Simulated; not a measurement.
**C3H6O (propionaldehyde) at CCSD(T)/cc-pVDZ**

Aim: the vertical ionisation energy of C3H6O (propionaldehyde) at CCSD(T)/cc-pVDZ, from 2 runs. 

The results are computed with an electronic-structure code.

60 further runs of the same task are left out: 60 set aside as unsound or not needed.

### Step 1. The structure to begin with

C3H6O: 10 atoms, total charge 0, spin state singlet. SMILES: `CCC=O`. The shape is that of a PBE0-D4/def2-TZVP optimisation. This is one conformer, not always the lowest.

Bond lengths: C1–C2 1.524 Å, C2–C3 1.499 Å, C3–O4 1.200 Å, C1–H5 1.091 Å, C1–H6 1.093 Å, C1–H7 1.092 Å, C2–H8 1.091 Å, C2–H9 1.098 Å, C3–H10 1.115 Å. Some angles: C1–C2–C3 111.5°, C2–C3–O4 125.2°, C1–C2–H8 112.1°, C1–C2–H9 109.4°, C3–C2–H8 108.7°, C3–C2–H9 106.9°, C2–C1–H5 110.8°, C2–C1–H6 111.3°, C2–C1–H7 111.1°, C2–C3–H10 114.5°.

### Step 2. The energy at CCSD(T)/cc-pVDZ

Contents of input.yaml:

```yaml
crystal:
  periodic: [false, false, false]
  atoms:
    - {symbol: C, position_ang: [-0.707700, 0.551310, 0.734520]}
    - {symbol: C, position_ang: [0.009990, -0.611320, 0.059310]}
    - {symbol: C, position_ang: [0.904630, -0.138160, -1.046290]}
    - {symbol: O, position_ang: [0.876860, -0.536860, -2.177460]}
    - {symbol: H, position_ang: [-1.291210, 0.203260, 1.587990]}
    - {symbol: H, position_ang: [0.002580, 1.297550, 1.100060]}
    - {symbol: H, position_ang: [-1.389300, 1.048470, 0.041120]}
    - {symbol: H, position_ang: [-0.687970, -1.346680, -0.344940]}
    - {symbol: H, position_ang: [0.650120, -1.119310, 0.792320]}
    - {symbol: H, position_ang: [1.632020, 0.651720, -0.746620]}
basis:
  gaussian: {orbitals: cc-pVDZ}
correlation: {method: ccsd_t, frozen_orbitals: {C: 1, H: 0, O: 1}}
accuracy: high
scf: {omitted_lower_state_checks: [cluster_reference, increment]}
```

Command:

```sh
dft run input.yaml --threads 1 --pin off --max-ram 3480MiB --events-out events.jsonl --progress --plain --runs-dir runs
```

The log of the run:

```text
Warning: RAYON_NUM_THREADS=1 ignored (pool sized by the plan → 1); use --threads N
Functional definition: HF
  name "HF"
  exchange = exact_x
  correlation = 0
these checks for a lower state are left out or cut short: cluster_reference, increment
2080 factors; integrals over basis functions are off by at most 3.3e-9 eV
mean field evaluation 1: about -5220.4858 eV, gradient 3.6e1 eV
mean field evaluation 2: about -5220.4885 eV, gradient 3.6e1 eV
mean field evaluation 4: about -5223.5798 eV, gradient 4.3e0 eV
mean field evaluation 8: about -5223.6523 eV, gradient 1.8e-1 eV
mean field -5223.65247824 eV, -191.9656878564 hartree, gradient 1.8e-8 eV, S^2 0.000000; 0 other end points of the search recorded, 0 dependent functions left out
4 core orbitals not correlated: weight in the atoms' cores, before any rotation towards them, 1.000 or more for the frozen orbitals, at most 0.000 for the correlated occupied ones
reference -5223.65247824 eV, -191.9656878564 hartree; 12, 12 occupied and 70, 70 virtual orbitals, 2080 factors
second order -16.30298682 eV of doubles, -0.00000000 eV of singles
cycle   1  -16.83999005 eV  change   -5.4e-1 eV  update   9.8e-2
cycle   2  -17.29600101 eV  change   -4.6e-1 eV  update   3.0e-2
cycle   3  -17.42526197 eV  change   -1.3e-1 eV  update   1.6e-2
cycle   4  -17.42066740 eV  change    4.6e-3 eV  update   3.9e-3
cycle   5  -17.42127194 eV  change   -6.0e-4 eV  update   1.5e-3
cycle   6  -17.42150854 eV  change   -2.4e-4 eV  update   4.5e-4
cycle   7  -17.42121002 eV  change    3.0e-4 eV  update   1.6e-4
cycle   8  -17.42119239 eV  change    1.8e-5 eV  update   5.4e-5
cycle   9  -17.42120060 eV  change   -8.2e-6 eV  update   2.5e-5
cycle  10  -17.42119151 eV  change    9.1e-6 eV  update   1.3e-5
cycle  11  -17.42119369 eV  change   -2.2e-6 eV  update   8.0e-6
cycle  12  -17.42119806 eV  change   -4.4e-6 eV  update   4.1e-6
cycle  13  -17.42120025 eV  change   -2.2e-6 eV  update   1.8e-6
cycle  14  -17.42120136 eV  change   -1.1e-6 eV  update   6.0e-7
cycle  15  -17.42120113 eV  change    2.3e-7 eV  update   2.3e-7
cycle  16  -17.42120099 eV  change    1.4e-7 eV  update   1.1e-7
cycle  17  -17.42120097 eV  change    1.2e-8 eV  update   4.8e-8
cycle  18  -17.42120096 eV  change    9.8e-9 eV  update   2.9e-8
cycle  19  -17.42120081 eV  change    1.6e-7 eV  update   1.3e-7
cycle  20  -17.42120077 eV  change    3.7e-8 eV  update   3.2e-8
cycle  21  -17.42120076 eV  change    1.1e-8 eV  update   9.9e-9
cycle  22  -17.42120076 eV  change   7.5e-10 eV  update   3.7e-9
cycle  23  -17.42120076 eV  change   6.4e-10 eV  update   1.2e-9
perturbative correction -0.53090692 eV, -0.0195104696 hartree
Total energy: -5241.60458592 eV, -192.6254156452 hartree
Checks for a lower state left out: cluster_reference, increment
```

It took 19 s on 1 thread of Arm Neoverse V2, shared host; peak memory 0.55 GiB.

### Step 3. The doublet cation

Contents of run.yaml:

```yaml
crystal:
  periodic: [false, false, false]
  atoms:
    - symbol: C
      position_ang: [-0.707700, 0.551310, 0.734520]
    - symbol: C
      position_ang: [0.009990, -0.611320, 0.059310]
    - symbol: C
      position_ang: [0.904630, -0.138160, -1.046290]
    - symbol: O
      position_ang: [0.876860, -0.536860, -2.177460]
    - symbol: H
      position_ang: [-1.291210, 0.203260, 1.587990]
    - symbol: H
      position_ang: [0.002580, 1.297550, 1.100060]
    - symbol: H
      position_ang: [-1.389300, 1.048470, 0.041120]
    - symbol: H
      position_ang: [-0.687970, -1.346680, -0.344940]
    - symbol: H
      position_ang: [0.650120, -1.119310, 0.792320]
    - symbol: H
      position_ang: [1.632020, 0.651720, -0.746620]
basis:
  gaussian:
    orbitals: cc-pVDZ
total_charge: 1
magnetization:
  spin_polarized: true
  initial_magnetization: 1
correlation:
  method: ccsd_t
  frozen_orbitals: {C: 1, H: 0, O: 1}
accuracy: high
scf:
  omitted_lower_state_checks: [cluster_reference, increment]
```

Command:

```sh
dft run run.yaml --threads 1 --pin off --max-ram 3480MiB --events-out events.jsonl --progress --plain --runs-dir runs
```

The log of the run:

```text
Warning: RAYON_NUM_THREADS=1 ignored (pool sized by the plan → 1); use --threads N
[... 4 set-up lines as earlier in the session ...]
these checks for a lower state are left out or cut short: cluster_reference, increment
2080 factors; integrals over basis functions are off by at most 3.3e-9 eV
mean field evaluation 1: about -5209.4143 eV, gradient 2.9e1 eV
mean field evaluation 2: about -5209.5724 eV, gradient 2.9e1 eV
mean field evaluation 4: about -5214.3357 eV, gradient 4.9e0 eV
mean field evaluation 8: about -5215.0184 eV, gradient 7.1e-1 eV
mean field evaluation 16: about -5215.0361 eV, gradient 9.4e-5 eV
mean field -5215.03606340 eV, -191.6490404515 hartree, gradient 6.2e-8 eV, S^2 0.777134; 0 other end points of the search recorded, 0 dependent functions left out
4 core orbitals not correlated: weight in the atoms' cores, before any rotation towards them, 1.000 or more for the frozen orbitals, at most 0.000 for the correlated occupied ones
reference -5215.03606340 eV, -191.6490404515 hartree; 12, 11 occupied and 70, 71 virtual orbitals, 2080 factors
second order -14.83568720 eV of doubles, -0.00000000 eV of singles
cycle   1  -15.67280346 eV  change   -8.4e-1 eV  update   1.1e-1
cycle   2  -16.19204927 eV  change   -5.2e-1 eV  update   3.9e-2
cycle   3  -16.36139437 eV  change   -1.7e-1 eV  update   3.1e-2
cycle   4  -16.39303638 eV  change   -3.2e-2 eV  update   1.7e-2
cycle   5  -16.39884477 eV  change   -5.8e-3 eV  update   8.1e-3
cycle   6  -16.40422714 eV  change   -5.4e-3 eV  update   3.3e-3
cycle   7  -16.40622005 eV  change   -2.0e-3 eV  update   1.6e-3
cycle   8  -16.40651795 eV  change   -3.0e-4 eV  update   7.4e-4
cycle   9  -16.40663851 eV  change   -1.2e-4 eV  update   3.9e-4
cycle  10  -16.40652763 eV  change    1.1e-4 eV  update   1.7e-4
cycle  11  -16.40651466 eV  change    1.3e-5 eV  update   8.9e-5
cycle  12  -16.40656714 eV  change   -5.2e-5 eV  update   3.7e-5
cycle  13  -16.40655311 eV  change    1.4e-5 eV  update   2.0e-5
cycle  14  -16.40654694 eV  change    6.2e-6 eV  update   9.7e-6
cycle  15  -16.40654147 eV  change    5.5e-6 eV  update   6.0e-6
cycle  16  -16.40654487 eV  change   -3.4e-6 eV  update   3.1e-6
cycle  17  -16.40654559 eV  change   -7.2e-7 eV  update   2.1e-6
cycle  18  -16.40654611 eV  change   -5.1e-7 eV  update   1.1e-6
cycle  19  -16.40654557 eV  change    5.3e-7 eV  update   5.7e-7
cycle  20  -16.40654540 eV  change    1.7e-7 eV  update   2.8e-7
cycle  21  -16.40654528 eV  change    1.3e-7 eV  update   1.7e-7
cycle  22  -16.40654526 eV  change    1.9e-8 eV  update   8.6e-8
cycle  23  -16.40654523 eV  change    2.1e-8 eV  update   5.2e-8
cycle  24  -16.40654524 eV  change   -2.5e-9 eV  update   3.6e-8
cycle  25  -16.40654544 eV  change   -2.0e-7 eV  update   1.0e-7
cycle  26  -16.40654543 eV  change    7.3e-9 eV  update   3.1e-8
cycle  27  -16.40654545 eV  change   -1.9e-8 eV  update   1.4e-8
cycle  28  -16.40654545 eV  change    2.0e-9 eV  update   8.2e-9
cycle  29  -16.40654545 eV  change   -2.4e-9 eV  update   4.2e-9
cycle  30  -16.40654545 eV  change   3.1e-10 eV  update   2.1e-9
perturbative correction -0.52068473 eV, -0.0191348108 hartree
Total energy: -5231.96329358 eV, -192.2711046870 hartree
Checks for a lower state left out: cluster_reference, increment
```

Wall time 66 s (1 thread of Arm Neoverse V2, shared host); peak memory 1.1 GiB.

### Step 4. What came out

At CCSD(T)/cc-pVDZ, 4 core orbitals frozen:

| quantity | value |
| --- | --- |
| singlet C3H6O: total energy | -192.62542 Eh |
| singlet C3H6O: correlation energy (4 core orbitals frozen) | -659.7 mEh |
| singlet C3H6O: (T) correction | -19.51 mEh |
| singlet C3H6O: T1 diagnostic | 0.013 |
| doublet cation: total energy | -192.27110 Eh |
| doublet cation: correlation energy (4 core orbitals frozen) | -622.1 mEh |
| doublet cation: (T) correction | -19.13 mEh |
| doublet cation: ⟨S²⟩ of the reference determinant | 0.777 |
| doublet cation: T1 diagnostic | 0.031 |
| vertical ionisation energy (to the doublet cation) | 9.641 eV |

**Reading.** Removing an electron at fixed nuclei costs 9.64 eV (222 kcal/mol). The triples (singlet C3H6O) make up 3.0 % of the correlation energy. The triples (doublet cation) make up 3.1 % of the correlation energy.
